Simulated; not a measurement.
## Nudged elastic band run: CH5B

Input:

```yaml
crystal:
  periodic: [false, false, false]
  atoms:
    - { symbol: B, position_ang: [0.250211, -3.3e-05, 0.35] }
    - { symbol: H, position_ang: [-0.029494, -0.217613, 1.489828] }
    - { symbol: C, position_ang: [1.742677, 0.042198, -0.084652] }
    - { symbol: H, position_ang: [2.139227, -0.982508, -0.007795] }
    - { symbol: H, position_ang: [1.933042, 0.388719, -1.10061] }
    - { symbol: H, position_ang: [2.359605, 0.619719, 0.612656] }
    - { symbol: H, position_ang: [-0.644266, 0.14942, -0.424527] }
basis:
  gaussian: { orbitals: def2-mTZVP }
hamiltonian:
  xc: b3lyp
neb:
  order_check: false
  images: 8
  f_tol: 0.03
  max_iterations: 60
  climbing: false
  final_atoms:
    - { symbol: B, position_ang: [-1.51552538, 0.02907038, 0.34207663] }
    - { symbol: H, position_ang: [1.3024579, 0.29816639, 0.96000112] }
    - { symbol: C, position_ang: [2.10176109, 0.07478523, 0.25166123] }
    - { symbol: H, position_ang: [2.0325015, -0.96420936, -0.06823538] }
    - { symbol: H, position_ang: [2.01938274, 0.72997344, -0.61540436] }
    - { symbol: H, position_ang: [3.06240408, 0.23926335, 0.73852834] }
    - { symbol: H, position_ang: [-1.25197993, -0.40714743, -0.77372759] }
  initial_path:
    images:
      - { positions_ang: [[0.250211, -3.3e-05, 0.35], [-0.029494, -0.217613, 1.489828], [1.742677, 0.042198, -0.084652], [2.139227, -0.982508, -0.007795], [1.933042, 0.388719, -1.10061], [2.359605, 0.619719, 0.612656], [-0.644266, 0.14942, -0.424527]] }
      - { positions_ang: [[0.1945123, 0.0019139, 0.27320602], [0.12459339, -0.16667969, 1.431078], [1.75322841, 0.0316215, -0.02411362], [2.13272074, -0.99874322, -0.00081645], [1.87104896, 0.41276362, -1.03216783], [2.40561603, 0.59981748, 0.64822086], [-0.73071784, 0.1192084, -0.46050699]] }
      - { positions_ang: [[0.13881361, 0.0038608, 0.19641204], [0.27868079, -0.11574638, 1.37232801], [1.76377982, 0.021045, 0.03642477], [2.12621449, -1.01497844, 0.00616211], [1.80905591, 0.43680824, -0.96372567], [2.45162707, 0.57991597, 0.68378573], [-0.81716968, 0.0889968, -0.49648698]] }
      - { positions_ang: [[0.08311491, 0.00580771, 0.11961805], [0.43276818, -0.06481306, 1.31357801], [1.77433124, 0.01046851, 0.09696315], [2.11970823, -1.03121365, 0.01314066], [1.74706287, 0.46085286, -0.8952835], [2.4976381, 0.56001445, 0.71935059], [-0.90362152, 0.0587852, -0.53246696]] }
      - { positions_ang: [[0.02741621, 0.00775461, 0.04282407], [0.58685557, -0.01387975, 1.25482801], [1.78488265, -0.00010799, 0.15750154], [2.11320197, -1.04744887, 0.02011921], [1.68506983, 0.48489748, -0.82684134], [2.54364913, 0.54011293, 0.75491545], [-0.99007337, 0.0285736, -0.56844695]] }
      - { positions_ang: [[-0.16877672, 0.01098832, 0.0419437], [0.73485023, 0.04342907, 1.19595836], [1.82478088, 0.00351281, 0.19486967], [2.10134358, -1.04541569, 0.01340362], [1.69466324, 0.52281464, -0.7729296], [2.62173792, 0.49784008, 0.76890127], [-1.05759713, -0.03326723, -0.60724702]] }
      - { positions_ang: [[-0.50546388, 0.01550883, 0.11697693], [0.87675214, 0.1071134, 1.13696905], [1.89402593, 0.02133092, 0.20906756], [2.08413306, -1.02511411, -0.00700613], [1.77584312, 0.57460434, -0.73354829], [2.73190446, 0.4331959, 0.76130804], [-1.10619283, -0.12673728, -0.64886716]] }
      - { positions_ang: [[-0.84215105, 0.02002935, 0.19201016], [1.01865406, 0.17079773, 1.07797974], [1.96327098, 0.03914902, 0.22326545], [2.06692254, -1.00481253, -0.02741588], [1.85702299, 0.62639404, -0.69416698], [2.842071, 0.36855172, 0.75371481], [-1.15478853, -0.22020733, -0.6904873]] }
      - { positions_ang: [[-1.17883821, 0.02454986, 0.2670434], [1.16055598, 0.23448206, 1.01899043], [2.03251604, 0.05696713, 0.23746334], [2.04971202, -0.98451095, -0.04782563], [1.93820287, 0.67818374, -0.65478567], [2.95223754, 0.30390753, 0.74612158], [-1.20338423, -0.31367738, -0.73210744]] }
      - { positions_ang: [[-1.51552538, 0.02907038, 0.34207663], [1.3024579, 0.29816639, 0.96000112], [2.10176109, 0.07478523, 0.25166123], [2.0325015, -0.96420936, -0.06823538], [2.01938274, 0.72997344, -0.61540436], [3.06240408, 0.23926335, 0.73852834], [-1.25197993, -0.40714743, -0.77372759]] }
```

Launched with:

```bash
$ dft run input.yaml --threads 1 --pin off --max-ram 2048MiB --backend cpu --events-out ev --progress --plain --runs-dir out
```

Output, in part (warnings, iteration lines, the closing report on the highest movable image, with atoms numbered from 0):

```
NEB end point (image 0): max|allowed force component| = 9.751e-3 eV/Å (the criterion of neb.relax_end_points is 1.000e-2)
NEB end point (image 9): max|allowed force component| = 2.345e-2 eV/Å (the criterion of neb.relax_end_points is 1.000e-2)
NEB iter   1: max|band force component| = 9.803e0 eV/Å  barrier→ = 6.5972 eV  barrier← = 2.8600 eV  Δτ_max = 0.1963 Å  (231 SCF iters)
NEB iter   2: max|band force component| = 5.354e0 eV/Å  barrier→ = 5.4221 eV  barrier← = 1.6850 eV  Δτ_max = 0.1931 Å  (211 SCF iters)
NEB iter   3: max|band force component| = 2.858e0 eV/Å  barrier→ = 4.6683 eV  barrier← = 0.9311 eV  Δτ_max = 0.1822 Å  (207 SCF iters)
NEB iter   4: max|band force component| = 2.674e0 eV/Å  barrier→ = 4.6398 eV  barrier← = 0.9026 eV  Δτ_max = 0.2000 Å  (196 SCF iters)
NEB iter   5: max|band force component| = 2.480e0 eV/Å  barrier→ = 4.4756 eV  barrier← = 0.7384 eV  Δτ_max = 0.2000 Å  (198 SCF iters)
NEB iter   6: max|band force component| = 3.376e0 eV/Å  barrier→ = 4.7357 eV  barrier← = 0.9986 eV  Δτ_max = 0.0995 Å  (194 SCF iters)
NEB iter   7: max|band force component| = 1.805e0 eV/Å  barrier→ = 4.4959 eV  barrier← = 0.7587 eV  Δτ_max = 0.1007 Å  (192 SCF iters)
NEB iter   8: max|band force component| = 7.335e-1 eV/Å  barrier→ = 4.3125 eV  barrier← = 0.5753 eV  Δτ_max = 0.1984 Å  (193 SCF iters)
NEB iter   9: max|band force component| = 1.558e0 eV/Å  barrier→ = 4.3840 eV  barrier← = 0.6468 eV  Δτ_max = 0.1000 Å  (189 SCF iters)
NEB iter  10: max|band force component| = 9.381e-1 eV/Å  barrier→ = 4.3161 eV  barrier← = 0.5789 eV  Δτ_max = 0.2000 Å  (186 SCF iters)
NEB iter  11: max|band force component| = 7.049e-1 eV/Å  barrier→ = 4.3307 eV  barrier← = 0.5935 eV  Δτ_max = 0.2000 Å  (198 SCF iters)
NEB iter  12: max|band force component| = 3.197e0 eV/Å  barrier→ = 4.1802 eV  barrier← = 0.4430 eV  Δτ_max = 0.0999 Å  (193 SCF iters)
NEB iter  13: max|band force component| = 6.561e-1 eV/Å  barrier→ = 4.2393 eV  barrier← = 0.5021 eV  Δτ_max = 0.1135 Å  (189 SCF iters)
NEB iter  14: max|band force component| = 6.860e-1 eV/Å  barrier→ = 4.2885 eV  barrier← = 0.5513 eV  Δτ_max = 0.0576 Å  (183 SCF iters)
NEB iter  15: max|band force component| = 9.420e-1 eV/Å  barrier→ = 4.2616 eV  barrier← = 0.5244 eV  Δτ_max = 0.0290 Å  (178 SCF iters)
NEB iter  16: max|band force component| = 2.022e-1 eV/Å  barrier→ = 4.2535 eV  barrier← = 0.5164 eV  Δτ_max = 0.0309 Å  (179 SCF iters)
NEB iter  17: max|band force component| = 2.443e-1 eV/Å  barrier→ = 4.2542 eV  barrier← = 0.5170 eV  Δτ_max = 0.0144 Å  (171 SCF iters)
NEB iter  18: max|band force component| = 3.849e-2 eV/Å  barrier→ = 4.2550 eV  barrier← = 0.5178 eV  Δτ_max = 0.0078 Å  (170 SCF iters)
NEB iter  19: max|band force component| = 1.188e-2 eV/Å  barrier→ = 4.2549 eV  barrier← = 0.5177 eV  Δτ_max = 0.0000 Å  (333 SCF iters)
Total energy: -1790.78444212 eV, -65.8101144105 hartree
Atom 0 at    -0.343064     0.080730     0.482421 Å, force     0.101901    -0.001070    -0.016156 eV/Å
Atom 1 at     0.776428     0.321399     1.031484 Å, force    -0.051699     0.018688     0.065146 eV/Å
Atom 2 at     1.733663     0.011662     0.090646 Å, force    -0.016064    -0.008737    -0.023020 eV/Å
Atom 3 at     1.820611    -1.039604    -0.167825 Å, force    -0.000089    -0.006484    -0.012741 eV/Å
Atom 4 at     1.758159     0.653448    -0.784986 Å, force     0.003855    -0.001257    -0.019320 eV/Å
Atom 5 at     2.503886     0.300774     0.805518 Å, force    -0.044220    -0.002535    -0.001396 eV/Å
Atom 6 at    -0.498681    -0.328507    -0.622357 Å, force     0.006316     0.001395     0.007488 eV/Å
Dipole moment:     0.424471    -0.079390    -0.258122 e Å
```

The forces met the threshold. Neighbouring images differ by up to 2.3 eV, so the band resolves the path poorly. No image climbed, so the highest image needn't sit at the top of the path. The orbitals stay closed-shell, which can raise the energy where a bond breaks towards radicals; this wasn't checked here.

Final band (atoms are numbered from 1 in the order of the input):

```csv
image,path coordinate (Å),energy (kcal/mol),B1–H2 (Å),B1–C3 (Å),H2–C3 (Å)
0,0.00,0.0,1.19,1.56,2.38
1,0.45,-0.1,1.19,1.55,2.40
2,0.91,0.0,1.19,1.56,2.41
3,1.36,14.2,1.16,1.55,2.05
4,1.81,67.1,1.14,1.77,1.68
5,2.26,98.1,1.27,2.11,1.38
6,2.72,90.4,1.66,2.49,1.14
7,3.17,87.0,2.10,2.91,1.10
8,3.62,86.3,2.51,3.28,1.09
9,4.08,86.2,2.90,3.62,1.09
```

The run took 2.8 min on 1 thread of Arm Neoverse V1 (shared host), peak memory 0.096 GiB.
